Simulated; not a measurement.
Smallest direct gap on the k points sampled of ReSe2 (P-1, No. 2) at several levels of theory

No measured value is used here.

```csv
level (code),value (eV)
LDA,0.86
PBEsol+SOC,0.80
r²SCAN+SOC,___
```

### Question
Fill in the missing entries.

### Answer

- r²SCAN+SOC, value (eV): 0.89

At these levels the smallest gap is indirect and lower: LDA 0.65, PBEsol+SOC 0.66, r²SCAN+SOC 0.76 eV. Computed values are for a static lattice. Levels without +SOC have no spin–orbit coupling; where heavier elements are present it shifts gaps, mostly down, and can invert bands. The crystal itself was run without spin with LDA; a magnetic state was not tried in these runs. Values are at the measured cell with the atoms held at their reported positions, where force components reach about 2 eV/Å at each level, so the gaps of a relaxed crystal can differ noticeably. Cutoffs differ between the levels. The program's density-functional and Hartree–Fock values are scalar-relativistic unless marked +SOC, with PAW data made under PBE.
